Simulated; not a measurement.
System: fcc Ni. Method: PBE (plane waves, PAW).

Numerical settings: plane-wave cutoff 500 eV, 10×22×1 k mesh (along the axes of the cell as run), Fermi–Dirac smearing 0.1 eV, scalar-relativistic PAW data made under PBE.

**Question.** Give the computed surface energy of the (211) face and work function of the (211) face.

**Answer.** 
- surface energy of the (211) face = 2.26 J/m²
- work function of the (211) face = 4.76 eV

The slab of 24 atoms is relaxed and unreconstructed.

Static lattice: no zero-point or thermal effects.

The program is a quantum-chemistry and plane-wave code.
